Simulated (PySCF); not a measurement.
Species: C3H7NS.
Cartesian coordinates in Å at the PBE0-D3(BJ)/def2-SVP level; atoms count from 1:
```
atom  x, y, z in Å
C1     1.8464   -0.1624   -0.0932
N2     0.4386    0.1285   -0.0624
C3    -0.4883   -0.5555    0.6344
C4    -1.8825   -0.0067    0.4823
S5    -0.1648   -1.8676    1.5863
H6     2.4360    0.6812    0.3007
H7     2.0149   -1.0451    0.5393
H8     2.1838   -0.3820   -1.1188
H9     0.1134    0.9156   -0.6113
H10   -2.5979   -0.6570    0.9954
H11   -2.1602    0.0689   -0.5823
H12   -1.9439    1.0040    0.9193
```

Method: PBE0-D3(BJ)/def2-SVP geometry optimisation, gas phase in PySCF.

Take the most abundant isotopes and a rigid rotor. The values belong to one conformer with, in the numbering `[CH3:1][NH:2][C:3]([CH3:4])=[S:5]`, C1–N2–C3–C4 179°.

(1) Give the principal moments of inertia and the rotational constants in MHz.

(2) What kind of rotor is it?

(3) Is it planar, by Δ = Ic − Ia − Ib?

(4) Which lines would a microwave search look for?

Results:

(1) Ia = 101.06, Ib = 141.20, Ic = 235.82 u·Å²; 505379 MHz·u·Å²/I gives A = 5001, B = 3579, C = 2143 MHz.

(2) An asymmetric top: κ = (2 × 3579 − 5001 − 2143)/(5001 − 2143) ≈ 0.01.

(3) Not planar: Δ = Ic − Ia − Ib = -6.44 u·Å². For a rigid frame Δ = −2 Σ m c², so Σ m c² = 3.22 u·Å² lies off the ab plane, practically all of it from hydrogen. The atom farthest from that plane is 0.95 Å away.

(4) The dipole components are |μa| = 3.02 D, |μb| = 3.35 D, |μc| = 0.02 D. The squared components, which scale the intensities, stand as 0.81 : 1.00 : 0.00 (a : b : c). Some lines, for components of 0.1 D or more:

```csv
type,branch,"J(Ka,Kc)",MHz,lower level (cm⁻¹)
a,Q,"2(2,0) ← 2(2,1)",670,0.858
a,Q,"1(1,0) ← 1(1,1)",1436,0.238
b,Q,"1(1,0) ← 1(0,1)",2858,0.191
a,Q,"2(1,1) ← 2(1,2)",4308,0.572
b,Q,"2(2,0) ← 2(1,1)",4935,0.716
b,Q,"2(1,1) ← 2(0,2)",4964,0.550
a,R,"1(0,1) ← 0(0,0)",5722,0.000
b,R,"1(1,1) ← 0(0,0)",7144,0.000
b,Q,"2(2,1) ← 2(1,2)",8573,0.572
b,R,"2(0,2) ← 1(1,1)",9352,0.238
a,R,"2(1,2) ← 1(1,1)",10008,0.238
a,R,"2(0,2) ← 1(0,1)",10774,0.191
b,R,"2(1,2) ← 1(0,1)",11430,0.191
a,R,"2(1,1) ← 1(1,0)",12880,0.286
b,R,"2(2,1) ← 1(1,0)",17146,0.286
b,R,"2(2,0) ← 1(1,1)",19252,0.238
```

Whether it is a minimum is left open (no frequencies). No vibrational averaging or centrifugal distortion is included, and the geometry carries the error of its method. A rigid rotor knows nothing of internal rotation, which can split or shift real lines. Quadrupole hyperfine structure (14N) is left out.

Hardware: one thread of an x86-64 server, no GPU, on a shared host. Cost: 27 s of wall time. That covers the optimisation of the geometry.
